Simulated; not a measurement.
Reaction (isomerisation): `C=C/C=C/C` → `C#CCCC`

Gas-phase electronic energies from the program, PBE0-D4/def2-TZVP geometries. CCSD(T)/CBS is the MP2 limit (def2-TZVPP, def2-QZVPP) plus CCSD(T) − MP2 in def2-TZVPP, frozen cores. Functionals use def2-TZVPP. B3LYP here is the variant with VWN-RPA as its local correlation; programs differ in this. HSE06 is defined as in plane-wave codes. One conformer a species, not always the lowest.

```json
{"level": "revPBE-D4", "ΔE (kJ/mol)": "84.1", "difference from CCSD(T)/CBS": "18.8"}
{"level": "BLYP-D4", "ΔE (kJ/mol)": "84.4", "difference from CCSD(T)/CBS": "19.1"}
{"level": "PBE0-D4", "ΔE (kJ/mol)": "77.9", "difference from CCSD(T)/CBS": "12.6"}
{"level": "r2SCANh-D4", "ΔE (kJ/mol)": "79.1", "difference from CCSD(T)/CBS": "13.8"}
{"level": "HSE06-D4", "ΔE (kJ/mol)": "78.6", "difference from CCSD(T)/CBS": "13.3"}
{"level": "ωB97M-V", "ΔE (kJ/mol)": "65.8", "difference from CCSD(T)/CBS": "0.5"}
{"level": "B2PLYP", "ΔE (kJ/mol)": "69.3", "difference from CCSD(T)/CBS": "4.0"}
{"level": "BLYP", "ΔE (kJ/mol)": "83.3", "difference from CCSD(T)/CBS": "18.0"}
{"level": "r2SCAN", "ΔE (kJ/mol)": "80.9", "difference from CCSD(T)/CBS": "15.6"}
{"level": "B3LYP", "ΔE (kJ/mol)": "79.5", "difference from CCSD(T)/CBS": "14.2"}
{"level": "r2SCAN0", "ΔE (kJ/mol)": "76.4", "difference from CCSD(T)/CBS": "11.1"}
{"level": "LC-ωPBE", "ΔE (kJ/mol)": "59.9", "difference from CCSD(T)/CBS": "-5.4"}
{"level": "CCSD/def2-SVP", "ΔE (kJ/mol)": "65.4", "difference from CCSD(T)/CBS": "0.1"}
{"level": "MP2/def2-QZVPP", "ΔE (kJ/mol)": "54.6", "difference from CCSD(T)/CBS": "-10.7"}
{"level": "MP2/CBS(def2)", "ΔE (kJ/mol)": "54.3", "difference from CCSD(T)/CBS": "-11.0"}
{"level": "CCSD/CBS(def2)", "ΔE (kJ/mol)": "62.5", "difference from CCSD(T)/CBS": "-2.8"}
{"level": "CCSD(T)/CBS", "ΔE (kJ/mol)": "65.3", "difference from CCSD(T)/CBS": "0"}
```

Largest T1 diagnostic among the species: 0.011.

Leaving LDA and LC-ωPBE aside and taking each functional with its dispersion term where it has one, the values, not all of them listed here, spread over 18.9 kJ/mol, from ωB97X-V to BLYP-D4. From BLYP to BHLYP (50 % exact exchange), in def2-TZVPP and without D4, ΔE moves by −8.1 kJ/mol.

CCSD(T)/CBS has its own doubt, a few kJ/mol and more with outer-core shells, so smaller differences from it don't rank the levels.

Wall-clock times of runs on species here (13 atoms): revPBE-D4/def2-TZVPP single point (2 runs), 1.9 to 2.1 s each; PBE-D4/def2-TZVPP single point (2 runs), 2.4 to 2.6 s each; r2SCANh-D4/def2-TZVPP single point (2 runs), 4.1 to 4.5 s each; B97M-V/def2-TZVPP single point (2 runs), 8.5 to 9 s each; PBE0-D4/def2-TZVP relaxation (2 runs), 19 to 23 s each; CCSD(T)/def2-TZVPP single point (2 runs), 2.5 to 2.9 min each. They ran on 4 threads of Arm Neoverse V1 (where recorded). Some hosts were shared, so the times are rough. The program was a development build.
